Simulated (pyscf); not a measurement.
Concerted two-bond exchange: `[CH2]=[CH][Cl]` → `[CH2]=[CH][Cl]`

Gas phase, singlet surface, charge 0. Bonds broken: C1–H4, C2–Cl3. Bonds formed: C1–Cl3, C2–H4. Single points on ωB97X-D3(BJ)/def2-SVP structures (PySCF, gas phase). MP2 and CC: frozen core, UHF for open shells. ΔMP2 is the change of the MP2 total energy from the triple- to the quadruple-zeta basis.

Transition state (Å):

```xyz
6

C     -0.8339    -0.4260     0.4587
C     -1.2600     0.5500    -0.1649
Cl    -0.8454    -1.2005    -1.9700
H     -1.1456     0.6772     1.1764
H     -0.4607    -1.2808     1.0092
H     -1.6339     1.4081    -0.7097
```

One imaginary mode, 1586i cm⁻¹; descent along it reached the two sides named.

```
bond    change  reactant side (Å)  saddle  product side
------  ------  -----------------  ------  ------------
C1–H4   breaks              1.093   1.353         2.098
C2–Cl3  breaks              1.731   2.548           2.7
C1–Cl3   forms                2.7   2.549         1.731
C2–H4    forms              2.098   1.352         1.093
```

Electronic energies relative to the reactant's lowest minimum found (kJ/mol):

```tsv
level	barrier	reaction energy	reverse barrier
ωB97X-D3(BJ)/def2-TZVP	445.9	0.0	445.9
PBE/def2-TZVP	411.7	0.0	411.7
r²SCAN/def2-TZVP	420.2	0.0	420.2
B3LYP-D3(BJ)/def2-TZVP	420.6	0.0	420.6
PBE0-D3(BJ)/def2-TZVP	435.6	0.0	435.6
M06-2X/def2-TZVP	433.0	0.0	433.0
ωB97M-D3(BJ)/def2-TZVP	430.4	0.0	430.4
HF/def2-TZVP	444.4	0.0	444.4
MP2/def2-QZVPP	432.5	0.0	432.5
CCSD/def2-TZVPP	449.1	0.0	449.1
CCSD(T)/def2-TZVPP	444.0	0.0	444.0
CCSD(T)/def2-TZVPP + ΔMP2(QZVPP)	432.5	0.0	432.5
```

With CCSD(T)/def2-TZVPP + ΔMP2(QZVPP) energies and thermal terms (ideal gas, 1 atm, RRHO with modes under 100 cm⁻¹ raised to 100, one conformer, R ln 2 for rigid chiral ones), in kJ/mol:

```csv
T (K),ΔH‡,ΔG‡,ΔH,ΔG
298,412.3,409.2,0.0,0.0
600,414.6,405.1,0.0,0.0
900,415.0,400.2,0.0,0.0
1200,414.4,395.3,0.0,0.0
```

The same reactants have a lower exit, to HC≡CH + HCl (barrier +324.6 kJ/mol at ωB97M-D3(BJ), against +430.4 kJ/mol here). This is the saddle that the search found; another between the same sides may lie lower. The CCSD(T) − MP2 part came from the unnamed code, without density fitting, on the same reference.
